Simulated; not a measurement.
Born–Oppenheimer molecular dynamics of CH9PSi (12 atoms, charge 0, multiplicity 1). It starts at the highest image of a converged band. Of that band: Neighbouring images differ by up to 3.3 eV, so the band resolves the path poorly. A vibrational analysis at the climbing image gives one clearly imaginary mode, 1440i cm⁻¹: a first-order saddle point.

Method: RKS B3LYP/6-31G*.

- ensemble: NVE (velocity Verlet)
- time step: 0.5 fs
- steps asked: 200
- starting velocities drawn for: 300 K
- seed: 8669

First frame:

```xyz
12
Properties=species:S:1:pos:R:3
Si -0.252 0.005 0.145
C 0.168 0.122 2.309
H -0.478 0.223 3.192
H 0.657 -0.855 2.340
H 0.889 0.942 2.295
H 1.248 -0.093 0.045
H -0.564 1.196 -0.682
H -0.737 -1.332 -0.250
P -2.865 0.546 1.050
H -3.150 0.068 -0.265
H -3.162 -0.721 1.648
H -0.970 0.283 1.629
```

Q: What does the run give?

A: The run went to its last step.

```json
{
 "steps done": "200",
 "time covered": "100 fs",
 "mean temperature over the second half": "2604 K",
 "spread of the potential energy over the second half": "15.2 meV per atom",
 "mean potential energy of the second half above the start": "-248.1 meV per atom"
}
```

The conserved energy stayed within 0.28 meV per atom of its start (net change -0.053 meV per atom), so the integration is sound. The kinetic energy rose, since the run started high on the potential surface and went downhill. It ends in pieces (CH4 + H5PSi), so much of that is their flight and rotation, not heat. A run of 0.1 ps of so small a system gives no equilibrium averages. The orbitals stay closed-shell, which can raise the energy where a bond breaks towards radicals; this wasn't checked here.

Q: What happens to the structure?

A: Between its relaxed ends the band would form Si1–P9, C2–H12 and break Si1–C2, P9–H12. These pairs go: Si1–P9 2.82 → 2.69 Å, C2–H12 1.34 → 1.07 Å, Si1–C2 2.21 → 7.67 Å, P9–H12 2.00 → 7.30 Å. In the last frame they stand as after the step (other bonds may differ from the relaxed reactants and products). Also parted: Si1–H12 1.67 → 8.72 Å. It ends as CH4 + H5PSi. Pairs count as bonded within 1.25 times the sum of covalent radii (0.12 Å more for H–H). This is one draw of velocities; another would differ in detail.

Q: How do temperature and energy run in time?

A: 
| time (fs) | T (K) | potential energy less start (eV) | conserved less start (meV/atom) |
| --- | --- | --- | --- |
| 0 | 300 | 0.000 | 0.00 |
| 5 | 118 | 0.238 | 0.18 |
| 10 | 323 | -0.029 | 0.04 |
| 15 | 656 | -0.461 | -0.05 |
| 20 | 1051 | -0.969 | 0.14 |
| 25 | 1726 | -1.843 | -0.01 |
| 30 | 2225 | -2.487 | 0.04 |
| 35 | 2539 | -2.893 | 0.10 |
| 40 | 2845 | -3.289 | 0.11 |
| 45 | 2859 | -3.307 | 0.13 |
| 50 | 2454 | -2.782 | 0.21 |
| 55 | 2416 | -2.733 | 0.17 |
| 60 | 2639 | -3.023 | 0.10 |
| 65 | 2766 | -3.187 | 0.10 |
| 70 | 2874 | -3.327 | 0.02 |
| 75 | 2769 | -3.193 | -0.05 |
| 80 | 2551 | -2.909 | 0.11 |
| 85 | 2637 | -3.022 | -0.05 |
| 90 | 2580 | -2.948 | -0.05 |
| 95 | 2429 | -2.751 | 0.11 |
| 100 | 2589 | -2.960 | -0.05 |

Run time: 12 min on 1 thread of Arm Neoverse V1, on a shared host, peak memory 0.14 GiB.
